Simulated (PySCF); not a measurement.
## The potential of point charges around 2-butanethiol

Species: 2-butanethiol (`CC[C@H](C)S`). Coordinates (GFN2-xTB, Å) and charges (e) from the PBE0/pcSseg-1 density (PySCF):

| atom | x | y | z | Mulliken | IAO | Hirshfeld | ESP-fitted |
| --- | --- | --- | --- | --- | --- | --- | --- |
| C1 | -1.693 | -0.632 | 0.333 | -0.2696 | -0.4201 | -0.1165 | -0.1585 |
| C2 | -0.813 | 0.554 | -0.045 | -0.2062 | -0.2507 | -0.0735 | +0.0247 |
| C3 | 0.521 | 0.128 | -0.650 | -0.4488 | -0.1602 | -0.0145 | +0.0628 |
| C4 | 1.433 | -0.596 | 0.325 | -0.2009 | -0.4212 | -0.1247 | -0.5752 |
| S5 | 1.384 | 1.600 | -1.338 | -0.0988 | -0.0952 | -0.0658 | -0.3754 |
| H6 | -2.667 | -0.279 | 0.665 | +0.1206 | +0.1459 | +0.0438 | +0.0618 |
| H7 | -1.839 | -1.288 | -0.522 | +0.1099 | +0.1368 | +0.0400 | +0.0269 |
| H8 | -1.249 | -1.209 | 1.140 | +0.1125 | +0.1357 | +0.0381 | +0.0432 |
| H9 | -1.342 | 1.175 | -0.772 | +0.1334 | +0.1432 | +0.0324 | -0.0050 |
| H10 | -0.626 | 1.167 | 0.841 | +0.1115 | +0.1278 | +0.0340 | +0.0269 |
| H11 | 0.347 | -0.493 | -1.533 | +0.1549 | +0.1475 | +0.0426 | +0.1757 |
| H12 | 1.009 | -1.561 | 0.595 | +0.1197 | +0.1401 | +0.0415 | +0.1628 |
| H13 | 2.409 | -0.765 | -0.124 | +0.1320 | +0.1536 | +0.0381 | +0.1472 |
| H14 | 1.565 | -0.007 | 1.232 | +0.1061 | +0.1364 | +0.0386 | +0.1736 |
| H15 | 1.558 | 2.214 | -0.169 | +0.1237 | +0.0803 | +0.0461 | +0.2086 |

Points outside the species (Å): A (-2.7, -0.9, -4.3); B (-2.1, -5.1, 7.0); C (3.6, 6.5, 5.2); D (-4.2, -3.1, -1.2); E (2.8, -3.3, 3.1).

**Question.** Find the potential V = 14.3996 V·Å × Σ q/r of each set of charges at these points.

**Answer.** In volts:

```
point  nearest atom  distance (Å)  Mulliken     IAO  Hirshfeld  ESP-fitted
    A            H7          3.89    -0.097  -0.010     -0.001      +0.032
    B            H8          7.09    +0.054  +0.022     +0.012      +0.049
    C           H15          7.17    +0.017  +0.004     +0.005      +0.025
    D            H7          3.05    +0.085  +0.055     +0.031      +0.082
    E           H12          3.54    +0.136  +0.044     +0.019      +0.084
```

**Question.** How far are the other sets from the ESP-fitted one at these points?

**Answer.** Root-mean-square difference: IAO 0.032 V, Hirshfeld 0.044 V, Mulliken 0.063 V. The ESP scheme is a least-squares fit of atom-centred charges to the potential on four shells outside the van der Waals surface, with the total charge fixed.

**Question.** What energy would a point charge of +3 e have at E in the field of the ESP charges, leaving out polarisation?

**Answer.** +0.251 eV = +24.2 kJ/mol, a repulsion.

Geometry: GFN2-xTB, one conformer, isolated molecule.

The values belong to the conformer `[CH3:1][CH2:2][C@H:3]([CH3:4])[SH:5]`: C1–C2–C3–C4 -66°, H–S5–C3–C2 65°.

Timing: the PBE0/pcSseg-1 NMR shielding run behind this (15 atoms in its input) took 13 s (wall time) on one thread of Arm Neoverse V1, with a peak memory of 0.7 GiB. The host was shared with other jobs.
